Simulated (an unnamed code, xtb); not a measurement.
# C3H5Cl2F: which of two isomers lies lower

Structure X is `C[C@](F)(Cl)CCl`, a singlet and structure Y is `C[C@@H](Cl)[C@@H](F)Cl`, a singlet. Both are isolated molecules in the gas phase, relaxed with B3LYP/def2-SVP, each in the lowest conformer that the search found.

Energies in hartree; the thermal terms are from GFN2-xTB frequencies at re-optimised GFN2-xTB minima (ideal gas, soft modes damped towards free rotors, one conformer each, 298.15 K, 1 atm) and include the zero-point energy:

```
                               X            Y
E, CCSD(T)/def2-SVP  −1135.452401  −1135.448548
    E, MP2/def2-SVP  −1135.370478  −1135.366552
  E, MP2/def2-TZVPP  −1136.210218  −1136.206361
  zero-point energy      0.074779      0.075406
       H(298 K) − E      0.082944      0.083481
       G(298 K) − E      0.042573      0.043145
```

**Question.** Correct the CCSD(T) difference for the basis set by the MP2 change, then work out ΔE, ΔE₀, ΔH and ΔG for X → Y in kJ/mol (1 Eh = 2625.50 kJ/mol) and the equilibrium ratio [Y]/[X].

**Answer.** 1. Differences Y − X: CCSD(T) +0.003853, MP2 in the small set +0.003926, MP2 in the large set +0.003857 Eh.
2. ΔE = +0.003853 + (+0.003857 − (+0.003926)) = +0.003784 Eh = +9.93 kJ/mol.
3. ΔE₀ = ΔE + ΔZPE = +0.003784 + (+0.000627) Eh = +11.58 kJ/mol.
4. ΔH = ΔE + (+0.000537) Eh = +11.34 kJ/mol.
5. ΔG = ΔE + (+0.000572) Eh = +11.44 kJ/mol, so ΔS = (ΔH − ΔG)/T = −0.3 J/(mol K).
6. kT = 0.9442 mEh, so K = [Y]/[X] = exp(−ΔG/kT) = exp(−4.61) ≈ 0.0099.

Structure X is favoured at this temperature. An error of 4 kJ/mol in ΔG would change K by a factor of 5. Mirror images and further conformers aren't counted.

As drawn, both hold the same kinds of bond in the same numbers.

Other levels gave ΔE = +9.2 (GFN2-xTB); +8.6 (HF/STO-3G, GFN2-xTB geometries); +10.5 (r2SCAN-D4/def2-SVP, GFN2-xTB geometries); +9.1 (B3LYP/def2-SVP); +8.5 (HF/def2-SVP); +10.3 (MP2/def2-SVP); +10.1 (CCSD(T)/def2-SVP) kJ/mol. The correlated steps freeze 14 core orbitals. Programs: unnamed code, xtb 6.7.1.

Wall time of the runs with 11 atoms in the input: unnamed code (10 runs), 0.22 to 19 s each. They ran on 2 threads of Arm Neoverse V1. The times give a sense of scale. The hosts were shared, and the unnamed code was a development build.
